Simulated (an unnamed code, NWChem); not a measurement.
## Computed against measured: dipole moment

10 molecules of light elements (H to F); the dipole moment in D, computed less measured. Shapes, held fixed at every level: PBE0-D4/def2-TZVP. No vibrational averaging. Dipoles are compared by magnitude; molecules under 1 D, whose direction can flip, are left out. Programs: unnamed code, NWChem 7.3.0. A level may come from different programs for different species; with the same settings they agree closely. Measured values: NIST CCCBDB.

Levels: A = r2SCAN-D4/def2-TZVPP; B = PBE0/def2-SVP; C = B3LYP-D4/def2-TZVPP.

| molecule | measured | A | B | C |
| --- | --- | --- | --- | --- |
| HF (hydrogen fluoride) | 1.82 | +0.02 | +0.04 | +0.03 |
| H2CO (SMILES C=O) | 2.33 | -0.10 | -0.14 | -0.02 |
| CH2F2 (difluoromethane) | 1.97 | -0.17 | -0.11 | -0.10 |
| C2F3N (cyanotrifluoromethane) | 1.33 | +0.16 | -0.05 | +0.07 |
| C2H2F2 (vinylidene fluoride) | 1.38 | -0.34 | -0.31 | -0.21 |
| C2HF3 (trifluoroethylene) | 1.40 | -0.26 | -0.19 | -0.17 |
| C2H3F3 (1,1,1-trifluoroethane) | 2.32 | -0.09 | -0.11 | -0.03 |
| C2H5F (SMILES CCF) | 1.96 | -0.13 | -0.12 | -0.09 |
| C2H5N (N-methylmethanimine) | 1.53 | -0.10 | -0.09 | -0.06 |
| C3H6O (acetone) | 2.88 | +0.09 | -0.01 | +0.11 |

(1) Sum up the errors.

Answers

(1) 
| level | kind | mean error | mean absolute error | worst case |
| --- | --- | --- | --- | --- |
| r2SCAN-D4/def2-TZVPP | meta-GGA | -0.092 | 0.146 | C2H2F2 |
| PBE0/def2-SVP | global hybrid | -0.109 | 0.117 | C2H2F2 |
| B3LYP-D4/def2-TZVPP | global hybrid | -0.047 | 0.089 | C2H2F2 |

On this set B3LYP-D4/def2-TZVPP has the smallest mean absolute error and r2SCAN-D4/def2-TZVPP the largest. r2SCAN-D4/def2-TZVPP is too low in 7 of 10; PBE0/def2-SVP is too low in 9 of 10; B3LYP-D4/def2-TZVPP is too low in 7 of 10. The levels differ in basis as well as in method. The tabulated values of C2F3N, C2HF3 are in doubt (older tables, estimates, or at odds with other calculations) and kept here. Over the 8 molecules whose values aren't doubted the mean absolute errors are A 0.130; B 0.116; C 0.081. The smallest two are near a tie. The largest two are near a tie. The set is small.

Time and hardware: 40 timed runs behind this (inputs of 2 to 10 atoms), on 1 to 2 threads of various AMD EPYC, Arm Neoverse and Intel Xeon processors (where recorded). For example: B3LYP-D4/def2-TZVPP single point in the unnamed code (10 runs), 0.25 to 4.8 s each on 2 threads; r2SCAN-D4/def2-TZVPP single point in the unnamed code (10 runs), 0.5 to 6 s each on 2 threads; PBE0-D4/def2-TZVP vibrational analysis in the unnamed code (10 runs), 1.2 s to 2.3 min each on 2 threads. Some hosts were shared, so the times are rough. The unnamed code was a development build.
